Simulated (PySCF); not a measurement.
# triplet ClF: levels of theory compared

Wanted: a comparison of 6 runs (U-wB97X/cc-pVTZ, UB2PLYP/cc-pVTZ, UB3LYP/cc-pVTZ, UBLYP/cc-pVTZ, UM06-2X/cc-pVTZ, UPBE/cc-pVTZ) of triplet ClF. Input form: a Python script.

The calculation is run with PySCF 2.14.0.

3 further runs of the same task are left out: 3 set aside as unsound or not needed. Runs told in other sessions of the task aren't counted.

## (1) The system as given

The species is ClF (2 atoms), meant as a triplet with charge 0. SMILES of the parent species: `FCl`. The coordinates come from a GFN2-xTB relaxation. That shape belongs to the parent species and isn't relaxed for this state.

Bond lengths: F1–Cl2 1.682 Å.

## (2) The energy at U-wB97X/cc-pVTZ (run 1)

input.py reads:

```python
from pyscf import gto, dft

system = gto.Mole()
system.atom = '''
F      0.000000     0.000000     0.000000
Cl     0.000000     0.000000     3.178992
'''
system.unit = 'bohr'
system.spin = 2
system.basis = 'cc-pvtz'
system.max_memory = 1860
system.verbose = 4
system.charge = 0
system.build()

mf = dft.UKS(system)
mf.xc = 'wb97x'
mf.grids.level = 5
mf.conv_tol = 1e-10
mf.kernel()
if not mf.converged:
    mf = mf.newton().run(mf.mo_coeff, mf.mo_occ)

e_tot = mf.e_tot
print(f'total energy: {e_tot:.8f} hartree')
```

Run with:

```console
$ OMP_NUM_THREADS=1 python input.py
```

Output:

```text
PySCF version 2.14.0

[INPUT] num. atoms = 2
[INPUT] num. electrons = 26
[INPUT] charge = 0
[INPUT] spin (= nelec alpha-beta = 2S) = 2
[INPUT] symmetry False subgroup None
[INPUT] Mole.unit = bohr
[INPUT] Symbol           X                Y                Z      unit          X                Y                Z       unit  Magmom
[INPUT]  1 F      0.000000000000   0.000000000000   0.000000000000 AA    0.000000000000   0.000000000000   0.000000000000 Bohr   0.0
[INPUT]  2 Cl     0.000000000000   0.000000000000   1.682250120097 AA    0.000000000000   0.000000000000   3.178992000000 Bohr   0.0

nuclear repulsion = 48.1284633619713
number of shells = 18
number of NR pGTOs = 101
number of NR cGTOs = 64
basis = cc-pvtz
ecp = {}

[... 32 lines left out ...]
WARN: beta  nocc = 12  HOMO -0.390254865006575 >= LUMO -0.390254865006571
[... 1 line left out ...]
WARN: HOMO -0.191895540732745 >= LUMO -0.390254865006571
[... 50 lines left out ...]
converged SCF energy = -559.88341844311  <S^2> = 2.0073774  2S+1 = 3.0049142
total energy: -559.88341844 hartree
```

Wall time 9.3 s (1 thread of Arm Neoverse V2, shared host); peak memory 0.31 GiB.

## (3) A single-point energy at UB2PLYP/cc-pVTZ (run 2)

calc.py reads:

```python
from pyscf import gto, dft, mp

mol = gto.Mole()
mol.atom = '''
F    0.000000   0.000000   0.000000
Cl   0.000000   0.000000   1.682250
'''
mol.basis = 'cc-pvtz'
mol.spin = 2
mol.verbose = 3
mol.max_memory = 1860
mol.build()

mf = dft.UKS(mol)
mf.xc = '0.53*HF + 0.47*B88, 0.73*LYP'
mf.conv_tol = 1e-10
mf.grids.level = 5
mf.kernel()
if not mf.converged:
    mf = mf.newton().run(mf.mo_coeff, mf.mo_occ)

pt = mp.MP2(mf, frozen=6).run()
e_final = mf.e_tot + 0.27 * pt.e_corr
print('PT2 part  %.8f' % (0.27 * pt.e_corr))
print('E(%s) = %.9f' % ('B2PLYP', e_final))
```

Run with:

```console
$ OMP_NUM_THREADS=1 python calc.py
```

Output:

```text
WARN: HOMO -0.182495163942873 >= LUMO -0.363808330274333

converged SCF energy = -559.587796977345  <S^2> = 2.0121206  2S+1 = 3.0080695
E(UMP2) = -560.110057563804  E_corr = -0.522260586459931
E(SCS-UMP2) = -560.087132175419  E_corr = -0.499335198074757
PT2 part  -0.14101036
E(B2PLYP) = -559.728807336
```

Run time: 7.5 s. Hardware: 1 thread of Arm Neoverse V2, shared host; peak memory 0.31 GiB.

Runs 3 to 5 aren't shown in full; the table further down has their settings and results.

## (4) The energy at UPBE/cc-pVTZ (run 6)

mol.xyz reads:

```xyz
2
ClF
F      0.000000     0.000000     0.000000
Cl     0.000000     0.000000     1.682250
```

calc.py reads:

```python
from pyscf import gto, dft

mol = gto.M(
    atom='mol.xyz',
    max_memory=1860,
    spin=2,
    charge=0,
    basis='cc-pvtz',
    verbose=3,
)

ks = dft.UKS(mol)
ks.xc = 'pbe'
ks.conv_tol = 1e-10
ks.grids.level = 5
ks.kernel()
if not ks.converged:
    ks = ks.newton().run(ks.mo_coeff, ks.mo_occ)

e_final = ks.e_tot
print(f'total energy: {e_final:.8f} hartree')
```

Run with:

```console
$ OMP_NUM_THREADS=1 python calc.py
```

Output:

```text
WARN: HOMO -0.175049054761352 >= LUMO -0.308765335275957

WARN: HOMO -0.12141147730666 >= LUMO -0.172452386780429

WARN: HOMO -0.183057630453707 >= LUMO -0.264517174834267

WARN: HOMO -0.188527296675394 >= LUMO -0.269415154114129

WARN: HOMO -0.187703292793831 >= LUMO -0.267314654348944

WARN: HOMO -0.187313250326822 >= LUMO -0.266136288291919

WARN: HOMO -0.187866279636316 >= LUMO -0.266639612331656

WARN: HOMO -0.187729251828356 >= LUMO -0.26650204753196

WARN: HOMO -0.187737719718854 >= LUMO -0.2665084821812

WARN: HOMO -0.187737198731167 >= LUMO -0.266507689343391

WARN: HOMO -0.187737046783326 >= LUMO -0.26650750272741

WARN: HOMO -0.187737009812588 >= LUMO -0.266507446726523

converged SCF energy = -559.642733474638  <S^2> = 2.0029838  2S+1 = 3.0019886
total energy: -559.64273347 hartree
```

Run time: 6.6 s. Hardware: 1 thread of Arm Neoverse V2, shared host; peak memory 0.31 GiB.

## (5) All runs side by side

| run | level | frozen core orbitals | energy (Eh) | dipole moment (D) | HOMO energy (eV) | LUMO energy (eV) | wall time |
| --- | --- | --- | --- | --- | --- | --- | --- |
| 1 | U-wB97X/cc-pVTZ | – | -559.883418 | 1.16 | -9.20 | -3.83 | 9.3 s |
| 2 | UB2PLYP/cc-pVTZ | 6 | -559.728807 | 1.43 | -8.39 | -4.50 | 7.5 s |
| 3 | UB3LYP/cc-pVTZ | – | -559.930640 | 1.02 | -6.50 | -6.50 | 7.5 s |
| 4 | UBLYP/cc-pVTZ | – | -559.918039 | 0.81 | -4.98 | – | 6.6 s |
| 5 | UM06-2X/cc-pVTZ | – | -559.853462 | 1.28 | -8.29 | -5.24 | 16 s |
| 6 | UPBE/cc-pVTZ | – | -559.642733 | 0.79 | -5.11 | – | 6.6 s |

## (6) Results

| quantity | value |
| --- | --- |
| run 6: total energy | -559.64273 Eh |
| run 6: dipole moment | 0.79 D |
| run 6: HOMO energy (highest over α and β) | -5.11 eV |
| run 6: ⟨S²⟩ | 2.003 |

The dipole moment (its size) runs from 0.79 D (UPBE/cc-pVTZ) to 1.43 D (UB2PLYP/cc-pVTZ). A double hybrid's value is that of its SCF part. Totals of different functionals can't be ranked against each other. All runs together took 54 s, the longest 16 s.
